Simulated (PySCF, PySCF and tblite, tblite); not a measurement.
# C₄H₅NS: a path driven as rotation about a bond, and NMR exchange

How fast is rotation about a bond in C₄H₅NS (`Nc1ccsc1`), and when do the exchanging lines merge?

Computed with tblite 0.8.0 (tight binding) and PySCF 2.14.0 (DFT, with response routines of our own); each step states its level. Atoms count from 0 throughout.

### Step 1. The starting structure

11 atoms, charge 0, multiplicity 1; geometry from: force field or distance geometry start.

Bonds of the start (Å): C1–C2 1.44, C1–C5 1.37, C2–C3 1.38, C2–H8 1.08, C3–H9 1.08, C3–S4 1.70, C5–H10 1.08, N0–C1 1.34, N0–H6 1.03, N0–H7 1.01, S4–C5 1.72.

### Step 2. GFN2-xTB relaxation, start minimum

What the job is given:

```
{"job": {"xc": "GFN2-xTB", "basis": "xTB", "kind": "relax"}, "charge": 0, "multiplicity": 1}
N     -1.706800    -0.516100    -0.047800
C     -0.466800    -0.020900    -0.080400
C      0.694500    -0.790500     0.272800
C      1.842600    -0.038700     0.152800
S      1.534000     1.556900    -0.343600
C     -0.156300     1.262800    -0.433900
H     -2.523800     0.098600    -0.131400
H     -1.921300    -1.403200     0.388600
H      0.680900    -1.827700     0.577700
H      2.852400    -0.369600     0.360900
H     -0.824000     2.051100    -0.741600
```

On the command line:

```
> OMP_NUM_THREADS=1 python ens_run.py task.json out
```

One launch serves the whole session.

The log of the run:

```text
step      E/eV     max force
  0    -469.31891    2.724
  1    -469.37417    1.375
  2    -469.39771    0.346
  3    -469.40412    0.377
  4    -469.41307    0.371
  5    -469.41714    0.213
  6    -469.42121    0.186
  7    -469.42600    0.311
  8    -469.43027    0.263
  9    -469.43251    0.129
 10    -469.43325    0.079
 11    -469.43369    0.082
 12    -469.43426    0.106
 13    -469.43482    0.073
 14    -469.43515    0.053
 15    -469.43534    0.039
 16    -469.43548    0.040
 17    -469.43561    0.031
 18    -469.43571    0.030
 19    -469.43580    0.029
 20    -469.43590    0.029
 21    -469.43604    0.033
 22    -469.43618    0.032
 23    -469.43628    0.023
 24    -469.43632    0.018
 25    -469.43635    0.016
 26    -469.43636    0.013
 27    -469.43638    0.012
 28    -469.43640    0.011
 29    -469.43641    0.011
 30    -469.43642    0.012
 31    -469.43643    0.011
 32    -469.43645    0.015
 33    -469.43647    0.015
 34    -469.43648    0.010
 35    -469.43650    0.008
 36    -469.43650    0.008
 37    -469.43651    0.009
 38    -469.43652    0.008
 39    -469.43652    0.005
 40    -469.43653    0.006
 41    -469.43653    0.007
 42    -469.43654    0.008
 43    -469.43654    0.006
 44    -469.43654    0.004
 45    -469.43654    0.003
```

Relaxing gained 0.118 eV and moved the atoms by 0.05 Å on average (rms).

### Step 3. Relaxed scan, rotation

What the job is given:

```
{"job": {"xc": "GFN2-xTB", "basis": "xTB", "coordinate": [["t", [2, 1, 0, 6], 0.25], ["t", [2, 1, 0, 7], 0.25], ["t", [5, 1, 0, 6], 0.25], ["t", [5, 1, 0, 7], 0.25]], "kind": "drive"}, "charge": 0, "multiplicity": 1}
N     -1.736679    -0.577426    -0.145138
C     -0.467177    -0.022921    -0.086690
C      0.691720    -0.776809     0.255692
C      1.832367    -0.052495     0.166304
S      1.539828     1.562766    -0.339200
C     -0.155688     1.262175    -0.421328
H     -2.489661     0.093256    -0.126786
H     -1.883472    -1.353593     0.481987
H      0.655890    -1.810844     0.549611
H      2.836869    -0.368062     0.365359
H     -0.818572     2.046623    -0.725774
```

The log of the run:

```text
point  coordinate     E/eV
  0     18.800     -469.41949
  1     33.500     -469.37280
  2     48.400     -469.30549
  3     63.500     -469.23721
  4     78.800     -469.18848
  5     94.200     -469.17824
  6    109.500     -469.21070
  7    124.700     -469.27276
  8    139.700     -469.34312
  9    154.500     -469.40158
 10    169.200     -469.43266
 11    183.900     -469.43090
```

The highest point is number 5, 5.6 kcal/mol above the first.

### Step 4. Nudged elastic band, leg 1

The job, as its differences from that of step 3:

```diff
@@ -1,2 +1,2 @@
-{"job": {"xc": "GFN2-xTB", "basis": "xTB", "coordinate": [["t", [2, 1, 0, 6], 0.25], ["t", [2, 1, 0, 7], 0.25], ["t", [5, 1, 0, 6], 0.25], ["t", [5, 1, 0, 7], 0.25]], "kind": "drive"}, "charge": 0, "multiplicity": 1}
+{"job": {"xc": "GFN2-xTB", "basis": "xTB", "kind": "neb"}, "charge": 0, "multiplicity": 1}
 N     -1.736679    -0.577426    -0.145138
```

The log of the run:

```text
image   E - E0 / eV
  0       0.0000
  1       0.0636
  2       0.1957
  3       0.2599
  4       0.1869
  5       0.0561
  6      -0.0000
```

The highest point is number 3, 6.0 kcal/mol above the first.

### Step 5. Saddle search, leg 1

What the job is given:

```
{"job": {"xc": "GFN2-xTB", "basis": "xTB", "kind": "saddle"}, "charge": 0, "multiplicity": 1}
N     -1.716701    -0.714311     0.057181
C     -0.443204    -0.088654    -0.004794
C      0.755879    -0.832191     0.168952
C      1.865412    -0.061392     0.087569
S      1.486395     1.592036    -0.203720
C     -0.193913     1.235047    -0.221993
H     -2.222445    -0.602400    -0.815691
H     -2.283751    -0.309557     0.795663
H      0.757621    -1.893002     0.335008
H      2.891347    -0.353990     0.189435
H     -0.896640     2.028415    -0.387611
```

The log of the run:

```text
step      E/eV     max force
  0    -469.17662   0.0478
  1    -469.17725   0.0055
  2    -469.17725   0.0000
lowest wavenumbers (cm-1): -314.5 240.2 348.2 406.7 536.7 564.9
```

Point group Cs; 1 imaginary mode, 314i cm⁻¹, carried by H7, H6. Steps downhill from it reached both ends.

### Step 6. Saddle search, other pyramid

What the job is given:

```
{"job": {"xc": "GFN2-xTB", "basis": "xTB", "kind": "saddle"}, "charge": 0, "multiplicity": 1}
N     -1.718280    -0.714326     0.051162
C     -0.442146    -0.091579    -0.002510
C      0.757013    -0.834198     0.172663
C      1.865481    -0.061744     0.086698
S      1.484726     1.590199    -0.209540
C     -0.194581     1.232187    -0.217316
H     -1.865568    -1.158944     0.951939
H     -1.799704    -1.432938    -0.661398
H      0.761612    -1.892740     0.352698
H      2.892832    -0.352204     0.178022
H     -0.901491     2.022913    -0.380548
```

The log of the run:

```text
step      E/eV     max force
  0    -469.14048   0.4973
  1    -469.17023   0.0399
  2    -469.17029   0.0014
lowest wavenumbers (cm-1): -271.6 241.2 343.3 405.8 538.1 562.3
```

Point group Cs; 1 imaginary mode, 272i cm⁻¹, carried by H7, H6. Steps downhill from it reached both ends.

### Step 7. DFT refinement, start: PBE0-D3(BJ)/def2-SVP

What the job is given:

```
{"job": {"xc": "PBE0", "basis": "def2-SVP", "kind": "refine"}, "charge": 0, "multiplicity": 1}
N     -1.736679    -0.577426    -0.145138
C     -0.467177    -0.022921    -0.086690
C      0.691720    -0.776809     0.255692
C      1.832367    -0.052495     0.166304
S      1.539828     1.562766    -0.339200
C     -0.155688     1.262175    -0.421328
H     -2.489661     0.093256    -0.126786
H     -1.883472    -1.353593     0.481987
H      0.655890    -1.810844     0.549611
H      2.836869    -0.368062     0.365359
H     -0.818572     2.046623    -0.725774
```

The log of the run:

```text
step      E/eV     max force
  0    -16536.64798   0.6819
  1    -16536.68168   0.1057
  2    -16536.68225   0.0221
  3    -16536.68229   0.0122
```

Wall time 42 s (1 thread of Intel Xeon Platinum 8488C, shared host); peak memory 0.56 GiB.

The energy fell by 0.034 eV, and the atoms moved 0.02 Å (root mean square).

**DFT refinement, saddle of leg 1: PBE0-D3(BJ)/def2-SVP**

What the job is given:

```
{"job": {"xc": "PBE0", "basis": "def2-SVP", "kind": "refine"}, "charge": 0, "multiplicity": 1}
N     -1.718280    -0.714326     0.051162
C     -0.442146    -0.091579    -0.002510
C      0.757013    -0.834198     0.172663
C      1.865481    -0.061744     0.086698
S      1.484726     1.590199    -0.209540
C     -0.194581     1.232187    -0.217316
H     -2.219660    -0.586255    -0.822333
H     -2.285508    -0.312253     0.791003
H      0.761612    -1.892740     0.352698
H      2.892832    -0.352204     0.178022
H     -0.901491     2.022913    -0.380548
```

The log of the run:

```text
step      E/eV     max force
  0    -16536.45291   0.6879
  1    -16536.48356   0.1137
  2    -16536.48389   0.0077
```

It took 31 s on 1 thread of Intel Xeon Platinum 8488C, shared host; peak memory 0.55 GiB.

The energy fell by 0.031 eV, and the atoms moved 0.02 Å (root mean square).

DFT refinement: PBE0-D3(BJ)/def2-SVP:

What the job is given:

```
{"job": {"xc": "PBE0", "basis": "def2-SVP", "kind": "refine"}, "charge": 0, "multiplicity": 1}
N     -1.736395    -0.670871     0.043018
C     -0.424937    -0.126603     0.004133
C      0.791498    -0.850238     0.176778
C      1.884960    -0.057355     0.086747
S      1.469548     1.586064    -0.209437
C     -0.202336     1.197984    -0.211815
H     -1.912094    -1.110269     0.941703
H     -1.846173    -1.384359    -0.671447
H      0.831857    -1.910589     0.358576
H      2.917537    -0.330609     0.175362
H     -0.933571     1.963472    -0.371746
```

The log of the run:

```text
step      E/eV     max force
  0    -16536.46776   0.7017
  1    -16536.49841   0.1005
  2    -16536.49874   0.0087
```

Wall time 28 s (1 thread of Intel Xeon Platinum 8488C, shared host); peak memory 0.56 GiB.

Relaxing gained 0.031 eV and moved the atoms by 0.02 Å on average (rms).

### Step 8. Shieldings, start: PBE0/pcSseg-1

What the job is given:

```
{"job": {"kind": "nmr", "xc": "PBE0", "basis": "pcSseg-1", "pop": false}, "charge": 0, "multiplicity": 1}
N     -1.742372    -0.587967    -0.150220
C     -0.473940    -0.026823    -0.100747
C      0.693688    -0.782416     0.246490
C      1.843856    -0.045756     0.170991
S      1.540563     1.564689    -0.326924
C     -0.154443     1.273235    -0.428297
H     -2.501822     0.081360    -0.134837
H     -1.896710    -1.331390     0.520523
H      0.667875    -1.835619     0.531532
H      2.860461    -0.375138     0.380302
H     -0.831731     2.068496    -0.734778
```

The log of the run:

```text
coarse grid: 10136 points
cycle   1  E = -607.8636093646  dE =  1.067e+00  |g| = 3.632e-01  |ddm| = 3.317e+00
cycle   2  E = -607.8543631359  dE =  9.246e-03  |g| = 4.162e-01  |ddm| = 7.091e-01
cycle   3  E = -607.8950924817  dE = -4.073e-02  |g| = 7.821e-02  |ddm| = 4.505e-01
cycle   4  E = -607.8966485151  dE = -1.556e-03  |g| = 3.540e-02  |ddm| = 1.367e-01
cycle   5  E = -607.8969617984  dE = -3.133e-04  |g| = 7.706e-03  |ddm| = 3.480e-02
cycle   6  E = -607.8969753186  dE = -1.352e-05  |g| = 2.479e-03  |ddm| = 9.594e-03
cycle   7  E = -607.8969765277  dE = -1.209e-06  |g| = 7.620e-04  |ddm| = 2.461e-03
final grid: 94432 points
cycle   8  E = -607.9324027496  dE = -1.649e-05  |g| = 9.246e-03  |ddm| = 2.800e-02
cycle   9  E = -607.9323713935  dE =  3.136e-05  |g| = 1.409e-02  |ddm| = 2.291e-02
cycle  10  E = -607.9324230313  dE = -5.164e-05  |g| = 1.816e-03  |ddm| = 1.629e-02
cycle  11  E = -607.9324239311  dE = -8.998e-07  |g| = 2.483e-04  |ddm| = 1.936e-03
cycle  12  E = -607.9324239457  dE = -1.456e-08  |g| = 9.260e-05  |ddm| = 3.795e-04
cycle  13  E = -607.9324239475  dE = -1.803e-09  |g| = 4.681e-05  |ddm| = 1.298e-04
cycle  14  E = -607.9324239480  dE = -5.269e-10  |g| = 1.187e-05  |ddm| = 4.804e-05
converged SCF energy = -607.9324239480

GIAO shielding tensors (ppm)
atom      isotropic    diamagn.    paramagn.     s11        s22        s33       span
  0 N      199.209     316.559    -117.351    158.010    185.203    254.412     96.402
  1 C       33.660     250.847    -217.187    -40.567     18.794    122.754    163.321
  2 C       60.765     251.445    -190.680    -14.773     55.300    141.768    156.541
  3 C       51.263     259.031    -207.767    -40.805     47.718    146.877    187.682
  4 S      312.507    1055.539    -743.031    169.537    360.735    407.250    237.713
  5 C       81.657     256.687    -175.030     15.417     89.378    140.176    124.758
  6 H       28.272      31.191      -2.919     21.036     27.340     36.441     15.405
  7 H       28.303      31.343      -3.040     21.000     27.078     36.833     15.833
  8 H       24.742      30.878      -6.136     21.617     25.197     27.413      5.797
  9 H       24.361      29.756      -5.396     21.704     24.290     27.087      5.383
 10 H       25.478      30.969      -5.491     21.729     26.630     28.073      6.344
```

It took 20 s on 1 thread of Intel Xeon Platinum 8488C, shared host; peak memory 0.66 GiB.

This run: HOMO -5.80 eV, LUMO -0.13 eV; dipole 1.94 D.

### Step 9. Shieldings, saddle of leg 1: PBE0/pcSseg-1

What the job is given:

```
{"job": {"kind": "nmr", "xc": "PBE0", "basis": "pcSseg-1", "pop": false}, "charge": 0, "multiplicity": 1}
N     -1.725006    -0.715623     0.051264
C     -0.447686    -0.095216    -0.002168
C      0.761708    -0.837133     0.173242
C      1.881970    -0.057275     0.086767
S      1.484165     1.588255    -0.209081
C     -0.195366     1.241455    -0.218939
H     -2.230926    -0.582256    -0.821418
H     -2.296680    -0.308090     0.787761
H      0.766184    -1.911911     0.355901
H      2.924712    -0.357687     0.180222
H     -0.923074     2.035481    -0.383552
```

The log of the run:

```text
coarse grid: 10136 points
cycle   1  E = -607.8555686530  dE =  1.037e+00  |g| = 3.781e-01  |ddm| = 3.291e+00
cycle   2  E = -607.8381409032  dE =  1.743e-02  |g| = 4.602e-01  |ddm| = 8.643e-01
cycle   3  E = -607.8887276015  dE = -5.059e-02  |g| = 9.039e-02  |ddm| = 5.578e-01
cycle   4  E = -607.8907839643  dE = -2.056e-03  |g| = 3.659e-02  |ddm| = 1.359e-01
cycle   5  E = -607.8911076272  dE = -3.237e-04  |g| = 6.817e-03  |ddm| = 3.353e-02
cycle   6  E = -607.8911178370  dE = -1.021e-05  |g| = 2.332e-03  |ddm| = 9.274e-03
cycle   7  E = -607.8911190006  dE = -1.164e-06  |g| = 4.553e-04  |ddm| = 2.407e-03
final grid: 94432 points
cycle   8  E = -607.9265272711  dE = -1.823e-05  |g| = 8.685e-03  |ddm| = 3.055e-02
cycle   9  E = -607.9265015363  dE =  2.573e-05  |g| = 1.296e-02  |ddm| = 2.167e-02
cycle  10  E = -607.9265452942  dE = -4.376e-05  |g| = 1.598e-03  |ddm| = 1.506e-02
cycle  11  E = -607.9265459763  dE = -6.821e-07  |g| = 2.430e-04  |ddm| = 1.680e-03
cycle  12  E = -607.9265459903  dE = -1.396e-08  |g| = 6.879e-05  |ddm| = 3.033e-04
cycle  13  E = -607.9265459913  dE = -9.952e-10  |g| = 3.192e-05  |ddm| = 9.635e-05
cycle  14  E = -607.9265459915  dE = -2.071e-10  |g| = 9.217e-06  |ddm| = 3.544e-05
converged SCF energy = -607.9265459915

GIAO shielding tensors (ppm)
atom      isotropic    diamagn.    paramagn.     s11        s22        s33       span
  0 N      230.663     314.367     -83.704    179.146    252.469    260.374     81.228
  1 C       33.293     250.119    -216.826    -43.912     32.755    111.036    154.948
  2 C       47.607     248.698    -201.091    -33.329     36.036    140.114    173.442
  3 C       53.492     259.864    -206.372    -37.959     49.949    148.485    186.444
  4 S      289.517    1055.882    -766.365    160.070    298.564    409.916    249.846
  5 C       55.741     257.812    -202.071    -32.390     59.020    140.592    172.982
  6 H       29.332      30.514      -1.182     22.969     26.258     38.771     15.802
  7 H       29.331      30.515      -1.183     22.965     26.260     38.769     15.804
  8 H       24.088      30.090      -6.002     21.357     24.779     26.127      4.771
  9 H       24.287      29.809      -5.522     21.431     24.394     27.036      5.605
 10 H       24.520      31.261      -6.741     21.798     25.438     26.325      4.527
```

It took 17 s on 1 thread of Intel Xeon Platinum 8488C, shared host; peak memory 0.66 GiB.

This run: HOMO -6.80 eV, LUMO -0.42 eV; dipole 1.17 D.

### Step 10. Single-point energy: PBE0/pcSseg-1

What the job is given:

```
{"job": {"kind": "sp", "xc": "PBE0", "basis": "pcSseg-1", "pop": false}, "charge": 0, "multiplicity": 1}
N     -1.742956    -0.667137     0.042186
C     -0.431545    -0.126953     0.003761
C      0.793339    -0.851845     0.176963
C      1.899781    -0.053229     0.086881
S      1.471740     1.585369    -0.209041
C     -0.201048     1.210164    -0.213968
H     -1.920854    -1.114875     0.939183
H     -1.855441    -1.388156    -0.667888
H      0.835778    -1.926981     0.361130
H      2.947572    -0.336834     0.177818
H     -0.956473     1.977103    -0.375153
```

The log of the run:

```text
coarse grid: 10136 points
cycle   1  E = -607.8562521068  dE =  1.038e+00  |g| = 3.768e-01  |ddm| = 3.295e+00
cycle   2  E = -607.8452120252  dE =  1.104e-02  |g| = 4.354e-01  |ddm| = 8.426e-01
cycle   3  E = -607.8894735928  dE = -4.426e-02  |g| = 7.917e-02  |ddm| = 5.074e-01
cycle   4  E = -607.8909622089  dE = -1.489e-03  |g| = 3.687e-02  |ddm| = 1.339e-01
cycle   5  E = -607.8913003416  dE = -3.381e-04  |g| = 8.212e-03  |ddm| = 3.634e-02
cycle   6  E = -607.8913150820  dE = -1.474e-05  |g| = 2.646e-03  |ddm| = 9.810e-03
cycle   7  E = -607.8913165123  dE = -1.430e-06  |g| = 8.878e-04  |ddm| = 2.977e-03
final grid: 94432 points
cycle   8  E = -607.9270459272  dE = -1.864e-05  |g| = 8.762e-03  |ddm| = 3.018e-02
cycle   9  E = -607.9270230909  dE =  2.284e-05  |g| = 1.266e-02  |ddm| = 2.132e-02
cycle  10  E = -607.9270641400  dE = -4.105e-05  |g| = 1.498e-03  |ddm| = 1.460e-02
cycle  11  E = -607.9270647368  dE = -5.968e-07  |g| = 2.656e-04  |ddm| = 1.629e-03
cycle  12  E = -607.9270647531  dE = -1.631e-08  |g| = 7.212e-05  |ddm| = 3.060e-04
cycle  13  E = -607.9270647541  dE = -1.030e-09  |g| = 3.646e-05  |ddm| = 1.016e-04
cycle  14  E = -607.9270647544  dE = -2.922e-10  |g| = 1.131e-05  |ddm| = 3.846e-05
converged SCF energy = -607.9270647544
```

It took 12 s on 1 thread of Intel Xeon Platinum 8488C, shared host; peak memory 0.56 GiB.

In short: HOMO -6.80 eV, LUMO -0.33 eV; dipole 1.72 D.

### Step 11. Kinetics and line shapes

What the job is given:

```
{"job": {"smiles": "Nc1ccsc1", "charge": 0, "mult": 1, "motion": "rotation", "what": "aryl amine", "atoms": [1, 0], "drives": [{"terms": [["t", [2, 1, 0, 6], 0.25], ["t", [2, 1, 0, 7], 0.25], ["t", [5, 1, 0, 6], 0.25], ["t", [5, 1, 0, 7], 0.25]], "by": 180, "n": 12}], "flip": [1, 0], "study": "path", "level": {"kind": "nmr", "xc": "PBE0", "basis": "pcSseg-1"}, "fields": [360, 700, 800], "first": 5, "seed": 801, "refine": {"xc": "PBE0", "basis": "def2-SVP"}, "kind": "path"}, "charge": 0, "multiplicity": 1}
N     -1.736679    -0.577426    -0.145138
C     -0.467177    -0.022921    -0.086690
C      0.691720    -0.776809     0.255692
C      1.832367    -0.052495     0.166304
S      1.539828     1.562766    -0.339200
C     -0.155688     1.262175    -0.421328
H     -2.489661     0.093256    -0.126786
H     -1.883472    -1.353593     0.481987
H      0.655890    -1.810844     0.549611
H      2.836869    -0.368062     0.365359
H     -0.818572     2.046623    -0.725774
```

The log of the run:

```text
stationary points (kcal/mol above the start)
  n  kind          group   xTB      DFT    lowest mode
  0  minimum      C1       0.00     0.00     247.5
  1  saddle       Cs       5.98     3.69    -314.5
  2  saddle       Cs       6.14     3.36    -271.6
  3  minimum      C1      -0.00     0.00     247.5

GFN2-xTB energies: T/K, barrier G, reaction G (kcal/mol), k forward, k back (1/s)
 150.00     5.66    -0.00   2.91e+04   2.89e+04
 200.00     5.69    -0.00    4.3e+06   4.28e+06
 250.00     5.75    -0.00    8.7e+07   8.68e+07
 298.15     5.82    -0.00   6.08e+08   6.07e+08
 350.00     5.91    -0.00   2.71e+09    2.7e+09
 400.00     6.02    -0.00   7.91e+09   7.89e+09
 500.00     6.28    -0.00   3.53e+10   3.53e+10

PBE0-D3(BJ)/def2-SVP energies: T/K, barrier G, reaction G (kcal/mol), k forward, k back (1/s)
 150.00     3.89    -0.00   8.73e+06   8.69e+06
 200.00     3.92    -0.00   3.02e+08   3.01e+08
 250.00     3.97    -0.00   2.58e+09   2.58e+09
 298.15     4.05    -0.00   1.04e+10   1.03e+10
 350.00     4.14    -0.00   3.02e+10   3.01e+10
 400.00     4.25    -0.00    6.5e+10   6.49e+10
 500.00     4.50    -0.00    1.9e+11   1.89e+11

PBE0/pcSseg-1 + D3(BJ) energies: T/K, barrier G, reaction G (kcal/mol), k forward, k back (1/s)
 150.00     3.02    -0.00   1.62e+08   1.62e+08
 200.00     3.05    -0.00   2.71e+09   2.71e+09
 250.00     3.11    -0.00    1.5e+10   1.49e+10
 298.15     3.18    -0.00   4.52e+10   4.51e+10
 350.00     3.27    -0.00   1.06e+11   1.06e+11
 400.00     3.38    -0.00   1.95e+11   1.95e+11
 500.00     3.63    -0.00   4.57e+11   4.57e+11
```

Barriers by level (kcal/mol; entropies in cal/(mol K)). Zero-point and thermal terms come from xTB in every row. ΔG‡ leaves symmetry out; the rate counts one path and all 2 saddles; effective ΔG‡, where given, is the barrier that would give that rate by Eyring's equation alone:

```csv
level,ΔE‡,with zero-point,ΔH‡,ΔS‡,ΔG‡ (298 K),ΔE of reaction,k at 298 K (1/s),effective ΔG‡
GFN2-xTB,5.98,5.64,5.32,-1.7,5.82,0.00,6.1e+08,5.47
PBE0-D3(BJ)/def2-SVP,4.23,3.87,3.56,-1.6,4.05,0.00,1e+10,3.79
PBE0/pcSseg-1 + D3(BJ),3.36,3.01,2.69,-1.6,3.18,0.00,4.5e+10,2.92
```

Sites that the driver pairs across this motion, and where their lines would merge (no couplings; faster rotations or exchange between molecules can average them sooner):

```csv
nucleus,sites: shielding (ppm),proton frequency (MHz),spread (Hz),coalescence (K),lines at 298 K
¹H,H6: 28.27; H7: 28.30,360,11,61,1
¹H,H6: 28.27; H7: 28.30,700,22,63,1
¹H,H6: 28.27; H7: 28.30,800,25,63,1
```

### Step 12. Results

| quantity | value |
| --- | --- |
| barrier (PBE0/pcSseg-1 + D3(BJ)) | ΔE‡ 3.4, ΔG‡(298 K) 3.2 kcal/mol |
| barrier (GFN2-xTB) | ΔE‡ 6.0 kcal/mol |
| rate at 298 K | 4.5e+10 s⁻¹ |
| end of the path | the start, renumbered or mirrored |
| coalescence of ¹H H6 | 63 K at 800 MHz |

The barrier is 3.4 kcal/mol at the DFT level (xTB: 6.0); with thermal terms and the count of paths the DFT value gives a rate of 4.5e+10 s⁻¹ at 298 K. An error of 1.4 kcal/mol changes that rate tenfold. The ¹H lines of H6 and its partners, 25 Hz apart at 800 MHz, merge at 63 K, so by this path alone the exchange at 298 K is fast for them; other paths were not followed.
